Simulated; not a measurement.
Input:
A basis named .json is the Basis Set Exchange file of that set.

Input:
```yaml
crystal:
  periodic: [false, false, false]
  atoms:
    - {symbol: Se, position_ang: [0.00000000, 0.00000000, 0.00000000]}
basis:
  gaussian:
    orbitals: aug-cc-pVQZ
    fitting: {mean_field: def2-universal-jkfit, correlation: aug-cc-pVQZ-RIFIT.json}
total_charge: -1
magnetization: {spin_polarized: true, initial_magnetization: 1}
correlation: {method: mp2, electrons: outside_noble_gas}
scf: {lower_state_search: full}
```

Which total energy does the run end on?

-2400.05944 Eh (RI-MP2/aug-cc-pVQZ). The basis has 93 functions.
